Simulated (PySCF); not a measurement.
Species: maleonitrile, C4H2N2.
SMILES: `C(/C=C\C#N)#N`

Method used: EOM-IP-CCSD/aug-cc-pVDZ in PySCF, restricted Hartree–Fock reference, frozen core, non-relativistic, gas phase, PBE0-D3(BJ)/def2-SVP geometry.

Hartree–Fock orbital energies give these Koopmans values (eV): HOMO 11.24, HOMO-1 13.44, HOMO-2 13.52, HOMO-3 13.97, HOMO-4 15.45, HOMO-5 15.84, HOMO-6 16.04, HOMO-7 18.01.

Q: What vertical ionisation energies does EOM-IP-CCSD give?

A: 
```tsv
leading hole (HF orbital)	Koopmans (eV)	EOM-IP-CCSD (eV)	change (eV)	one-hole share
HOMO	11.24	11.29	+0.05	0.96
HOMO-1	13.44	13.15	-0.29	0.95
HOMO-2	13.52	13.17	-0.35	0.95
HOMO-5	15.84	13.47	-2.37	0.92
HOMO-6	16.04	13.57	-2.47	0.92
HOMO-3	13.97	13.68	-0.29	0.94
HOMO-4	15.45	14.78	-0.67	0.92
HOMO-7	18.01	16.27	-1.74	0.94
```

Q: Does the order of the lines follow the orbital energies?

A: No: the HOMO-5 hole (13.47 eV) falls below the HOMO-3 hole (13.68 eV); the HOMO-5 hole (13.47 eV) falls below the HOMO-4 hole (14.78 eV); the HOMO-6 hole (13.57 eV) falls below the HOMO-3 hole (13.68 eV); the HOMO-6 hole (13.57 eV) falls below the HOMO-4 hole (14.78 eV). The corrections run from -2.47 to +0.05 eV, with a mean of -1.02 eV over the 8 lines; EOM-IP-CCSD lies above the Koopmans value for HOMO. Koopmans values leave out both the relaxation of the orbitals and the change in correlation energy.

Q: At what kinetic energies would He I light (21.22 eV) eject these electrons?

A: 9.93 eV (HOMO), 8.07 eV (HOMO-1), 8.05 eV (HOMO-2), 7.75 eV (HOMO-5), 7.65 eV (HOMO-6), 7.54 eV (HOMO-3), 6.44 eV (HOMO-4), 4.95 eV (HOMO-7).

Lines less than 0.15 eV apart could change places at a higher level. One root was sought for each valence orbital with −ε under 21 eV, eight at most, so deeper holes and satellites are missing; no vibrational structure.

The PySCF run behind this (8 atoms in its input) took 6.2 min (wall time) on one thread (processor not recorded).
